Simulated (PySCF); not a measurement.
Isomers of C3H9N. Gas-phase values, no solvent. One relaxed conformer stands for each flexible species; it need not be the lowest. Strings in code marks are SMILES.

Computed with PBE-D3(BJ)/def2-TZVP // PBE0-D3(BJ)/def2-TZVP in PySCF. 

| species | HOMO (eV) | HOMO–LUMO gap (eV) |
|---|---|---|
| `CN(C)C` | (withheld) | 5.18 |
| `CNCC` (C–C–N–C torsion 64°) | -4.82 | 5.21 |
| `CCCN` | -5.27 | 5.58 |
| `CC(C)N` | -5.32 | (withheld) |

### Question
What belongs in the gaps?

### Answer

- `CN(C)C`, HOMO (eV): -4.80
- `CC(C)N`, HOMO–LUMO gap (eV): 5.55
